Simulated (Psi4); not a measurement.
**C2H3F3 (1,1,2-trifluoroethane) at B3LYP/6-31G(d) (Cartesian functions)**

Aim: the vertical singlet–triplet gap of C2H3F3 (1,1,2-trifluoroethane) at B3LYP/6-31G* (Cartesian functions), from 2 runs. 

The results are computed with Psi4 1.11.

2 further runs of the same task are left out: 2 set aside as unsound or not needed.

**1. The system as given**

C2H3F3: 8 atoms, total charge 0, spin state singlet. SMILES: `FCC(F)F`. Geometry: relaxed at PBE0-D4/def2-TZVP. This is one conformer, not always the lowest.

Bond lengths: F1–C2 1.372 Å, C2–C3 1.509 Å, C3–F4 1.352 Å, C3–F5 1.356 Å, C2–H6 1.093 Å, C2–H7 1.093 Å, C3–H8 1.095 Å. Some angles: F1–C2–C3 109.3°, C2–C3–F4 110.4°, C2–C3–F5 108.3°, F4–C3–F5 107.9°, F1–C2–H6 109.4°, F1–C2–H7 109.2°, C3–C2–H6 109.5°, C3–C2–H7 109.4°, C2–C3–H8 113.0°, F4–C3–H8 108.2°.

**2. A single-point energy at B3LYP/6-31G(d) (Cartesian functions)**

Contents of c2h3f3.in:

```
memory 1.6 GB

molecule mol {
  F     -2.15957902    -1.28690349     2.19794046
  C     -0.35564646     0.36868557     1.34510706
  C      0.32673365    -0.28799426    -1.34416219
  F      1.55751227    -2.52429616    -1.42957781
  F      1.91183592     1.51858391    -2.23403422
  H      1.32602082     0.22468844     2.53695732
  H     -1.11210382     2.28940320     1.41219233
  H     -1.32054062    -0.41007057    -2.58986965
  units bohr
  symmetry c1
  no_reorient
  no_com
}

set globals {
  basis 6-31G*
  reference rks
  puream false
  e_convergence 1e-09
  d_convergence 1e-08
  scf_type pk
  dft_radial_points 99
  dft_spherical_points 590
}

energy_value, wavefunction = energy('b3lyp', return_wfn=True)
oeprop(wavefunction, 'MAYER_INDICES', 'WIBERG_LOWDIN_INDICES', 'QUADRUPOLE', title='B3LYP')
```

Command:

```bash
psi4 -i c2h3f3.in -o c2h3f3.out -n 1
```

c2h3f3.out:

```text
[...]
  Running in c1 symmetry.
[...]
  Nuclear repulsion =  191.359785649963328
[...]
  Multiplicity = 1
[...]
  Nalpha       = 21
  Nbeta        = 21
[...]
    Number of basis functions: 81
[...]
   @RKS iter   1:  -377.43790016786795   -3.35690e-01   5.71107e-03 DIIS/ADIIS
[...]
   @RKS iter  11:  -377.52022613935424   -1.36424e-11   8.06203e-09 DIIS
[...]
    Orbital Energies [Eh]
    ---------------------
    Doubly Occupied:
       1A    -24.711267     2A    -24.707386     3A    -24.692876
       4A    -10.350965     5A    -10.276779     6A     -1.258067
       7A     -1.205380     8A     -1.196859     9A     -0.773670
      10A     -0.657547    11A     -0.565566    12A     -0.553868
      13A     -0.535651    14A     -0.496424    15A     -0.488155
      16A     -0.427623    17A     -0.420437    18A     -0.398216
      19A     -0.388005    20A     -0.355438    21A     -0.330383
[...]
  @RKS Final Energy:  -377.52022613935424
   => Energetics <=
    Nuclear Repulsion Energy =            191.3597856499633281
    One-Electron Energy =                -903.0008085862299367
    Two-Electron Energy =                 369.2165666188540740
    DFT Exchange-Correlation Energy =     -35.0957698219416869
    Empirical Dispersion Energy =           0.0000000000000000
    VV10 Nonlocal Energy =                  0.0000000000000000
    Total Energy =                       -377.5202261393542358
[...]
 Multipole Moments:
 ------------------------------------------------------------------------------------
     Multipole            Electronic (a.u.)      Nuclear  (a.u.)        Total (a.u.)
 ------------------------------------------------------------------------------------
 L = 1.  Multiply by 2.5417464519 to convert [e a0] to [Debye]
 Dipole X            :        -10.6969259           10.5078221           -0.1891039
 Dipole Y            :         18.5274067          -18.0453727            0.4820340
 Dipole Z            :         11.8919830          -11.8260949            0.0658881
 Magnitude           :                                                    0.5219754
 L = 2.  Multiply by 1.3450342976 to convert [e a0^2] to [Debye ang]
 Quadrupole XX       :       -123.8772108          102.8410527          -21.0361581
 Quadrupole XY       :        -13.3267268           12.6995648           -0.6271620
[...]
```

It took 20 s on 1 thread of Intel Xeon Platinum 8259CL at 2.50GHz (Skylake/Cascade Lake), shared host; peak memory 0.77 GiB.

**3. The triplet: energy and forces at UB3LYP/6-31G(d) (Cartesian functions)**

Contents of input.json:

```json
{
  "schema_name": "qcschema_input",
  "schema_version": 1,
  "molecule": {
    "schema_name": "qcschema_molecule",
    "schema_version": 2,
    "symbols": ["F", "C", "C", "F", "F", "H", "H", "H"],
    "geometry": [-2.15957902, -1.28690349, 2.19794046, -0.35564646, 0.36868557, 1.34510706, 0.32673365, -0.28799426, -1.34416219, 1.55751227, -2.52429616, -1.42957781, 1.91183592, 1.51858391, -2.23403422, 1.32602082, 0.22468844, 2.53695732, -1.11210382, 2.2894032, 1.41219233, -1.32054062, -0.41007057, -2.58986965],
    "molecular_charge": 0,
    "molecular_multiplicity": 3,
    "fix_symmetry": "c1",
    "fix_com": true,
    "fix_orientation": true
  },
  "driver": "gradient",
  "model": {
    "method": "b3lyp",
    "basis": "6-31G*"
  },
  "keywords": {
    "reference": "uks",
    "puream": false,
    "e_convergence": 1e-09,
    "d_convergence": 1e-08,
    "scf_type": "pk",
    "dft_radial_points": 99,
    "dft_spherical_points": 590,
    "maxiter": 200,
    "scf_properties": ["DIPOLE", "MAYER_INDICES", "MULLIKEN_CHARGES"]
  }
}
```

Command:

```bash
psi4 --qcschema input.json -n 1 --memory 1600MB
```

stdout (excerpt; [...] marks lines left out):

```text
[...]
  Running in c1 symmetry.
[...]
  Nuclear repulsion =  191.359785649963328
[...]
  Multiplicity = 3
[...]
  Nalpha       = 22
  Nbeta        = 20
[...]
    Number of basis functions: 81
[...]
   @UKS iter   1:  -377.06522789382234    3.69818e-02   6.21295e-03 ADIIS/DIIS
[...]
   @UKS iter  18:  -377.18768087440884   -2.78533e-12   7.58505e-09 DIIS
[...]
   @S^2 Observed:                2.002936916E+00
[...]
  @UKS Final Energy:  -377.18768087440884
   => Energetics <=
    Nuclear Repulsion Energy =            191.3597856499633281
    One-Electron Energy =                -902.2810760723373278
    Two-Electron Energy =                 368.7730659634016774
    DFT Exchange-Correlation Energy =     -35.0394564154365398
    Empirical Dispersion Energy =           0.0000000000000000
    VV10 Nonlocal Energy =                  0.0000000000000000
    Total Energy =                       -377.1876808744088407
[...]
 Multipole Moments:
[...]
  Mulliken Charges: (a.u.)
   Center  Symbol    Alpha    Beta     Spin     Total
       1     F     4.72395  4.39596  0.32800 -0.11991
       2     C     3.46675  2.78928  0.67747 -0.25602
       3     C     3.12370  2.61828  0.50542  0.25802
       4     F     4.66820  4.54032  0.12789 -0.20852
       5     F     4.68750  4.49500  0.19249 -0.18250
       6     H     0.42860  0.39524  0.03336  0.17616
       7     H     0.43329  0.40258  0.03071  0.16412
       8     H     0.46801  0.36335  0.10466  0.16865
   Total alpha = 22.00000, Total beta = 20.00000, Total charge = -0.00000
[...]
  -Total Gradient:
     Atom            X                  Y                   Z
    ------   -----------------  -----------------  -----------------
       1        0.083130045488     0.073693594829    -0.045373092472
       2       -0.072504724162    -0.092416759850     0.005388934501
       3        0.042128058439     0.055066609141    -0.017846413029
       4       -0.019979119775     0.005526431463     0.005668831575
       5       -0.052838804981    -0.041869050935     0.038171445127
       6       -0.003137612539     0.011663057754     0.003122217851
       7        0.013857217763     0.001552006007     0.003667677617
       8        0.009352716155    -0.013237448648     0.007206070657
[...]
```

The result, in JSON:

```text
{
 "driver": "gradient",
 "model": {
  "method": "b3lyp",
  "basis": "6-31G*"
 },
 "success": true,
 "return_result": [0.0831300454876784, 0.07369359482864629, -0.045373092471731845, -0.07250472416182471, -0.0924167598503694, 0.005388934500638466, 0.04212805843936106, 0.055066609141300134, -0.017846413028563695, -0.019979119774541504, 0.005526431463168419, 0.005668831574947429, -0.05283880498104365, -0.041869050934565194, 0.038171445127472864, -0.0031376125393704213, 0.011663057753959857, 0.0031222178512112786, 0.013857217762993784, 0.0015520060073237474, 0.0036676776167699023, 0.009352716155005492, -0.013237448648302126, 0.007206070656738298],
 "properties": {
  "calcinfo_nbasis": 81,
  "calcinfo_nmo": 81,
  "calcinfo_nalpha": 22,
  "calcinfo_nbeta": 20,
  "calcinfo_natom": 8,
  "nuclear_repulsion_energy": 191.35978564996333,
  "return_energy": -377.18768087440884,
  "return_gradient": [0.0831300454876784, 0.07369359482864629, -0.045373092471731845, -0.07250472416182471, -0.0924167598503694, 0.005388934500638466, 0.04212805843936106, 0.055066609141300134, -0.017846413028563695, -0.019979119774541504, 0.005526431463168419, 0.005668831574947429, -0.05283880498104365, -0.041869050934565194, 0.038171445127472864, -0.0031376125393704213, 0.011663057753959857, 0.0031222178512112786, 0.013857217762993784, 0.0015520060073237474, 0.0036676776167699023, 0.009352716155005492, -0.013237448648302126, 0.007206070656738298],
  "scf_one_electron_energy": -902.2810760723373,
  "scf_two_electron_energy": 368.7730659634017,
  "scf_xc_energy": -35.03945641543654,
  "scf_dipole_moment": [-0.12760167804395373, 0.26437702716557965, -0.09025845307956004],
  "scf_total_energy": -377.18768087440884,
  "scf_total_gradient": [0.0831300454876784, 0.07369359482864629, -0.045373092471731845, -0.07250472416182471, -0.0924167598503694, 0.005388934500638466, 0.04212805843936106, 0.055066609141300134, -0.017846413028563695, -0.019979119774541504, 0.005526431463168419, 0.005668831574947429, -0.05283880498104365, -0.041869050934565194, 0.038171445127472864, -0.0031376125393704213, 0.011663057753959857, 0.0031222178512112786, 0.013857217762993784, 0.0015520060073237474, 0.0036676776167699023, 0.009352716155005492, -0.013237448648302126, 0.007206070656738298],
  "scf_iterations": 18
 }
}
```

Wall time 53 s (1 thread of Intel Xeon Platinum 8259CL at 2.50GHz (Skylake/Cascade Lake), shared host); peak memory 0.77 GiB.

**4. Results**

At B3LYP/6-31G* (Cartesian functions):

```
                                        quantity          value
                           singlet: total energy  -377.52023 Eh
                          singlet: dipole moment         1.33 D
                            singlet: HOMO energy       -8.99 eV
                            singlet: LUMO energy        2.17 eV
                          singlet: HOMO–LUMO gap       11.16 eV
                           triplet: total energy  -377.18768 Eh
                          triplet: dipole moment         0.78 D
     triplet: HOMO energy (highest over α and β)       -0.12 eV
                                   triplet: ⟨S²⟩          2.003
               triplet: largest force on an atom     6.171 eV/Å
vertical energy of the triplet above the singlet       9.049 eV
```

**Reading.** At this shape the triplet lies 9.05 eV (209 kcal/mol) above the singlet. Mulliken charges (triplet) run from -0.26 on C2 to +0.26 on C3; they depend strongly on the basis.
